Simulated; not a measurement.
Reactions of C₄H₈N₂, SMILES `CNCC=C=N`.

Computed with an electronic-structure code on PBE0-D4/def2-TZVP structures; ΔE is electronic, products minus reactants. CCSD(T)/CBS adds triple-zeta CCSD(T) − MP2 to the extrapolated MP2 energy (def2 sets, frozen cores). This one scheme is used for every species. Each species was taken in one conformer, which may not be the lowest.

```json
{"reaction": "`CNCC=C=N` + H₂ → `C=C=N` + dimethylamine", "CCSD/CBS(def2) (kJ/mol)": "-56", "MP2/CBS(def2) (kJ/mol)": "-44"}
{"reaction": "`CNCC=C=N` + CH₃OH → `CNCOC` + `C=C=N`", "CCSD/CBS(def2) (kJ/mol)": "12", "MP2/CBS(def2) (kJ/mol)": "18"}
{"reaction": "`CNCC=C=N` + NH₃ → `N=C=CN` + dimethylamine", "CCSD/CBS(def2) (kJ/mol)": "58", "MP2/CBS(def2) (kJ/mol)": "67"}
{"reaction": "`CNCC=C=N` + H₂S → `CNCS` + `C=C=N`", "CCSD/CBS(def2) (kJ/mol)": "18", "MP2/CBS(def2) (kJ/mol)": "19"}
```

Task: Give the CCSD(T)/CBS values in the same order. (Best estimate.)

Result: The calculation gave: -50, 12, 60, 18 kJ/mol.

Largest T1 diagnostic: 0.015, for `C=C=N`.

Wall times of runs on species here: PBE0-D4/def2-TZVP vibrational analysis (9 runs), 0.15 s to 2.6 min each. They ran on 2 to 4 threads of various AMD EPYC and Arm Neoverse processors (where recorded). Some shared hosts; development build.
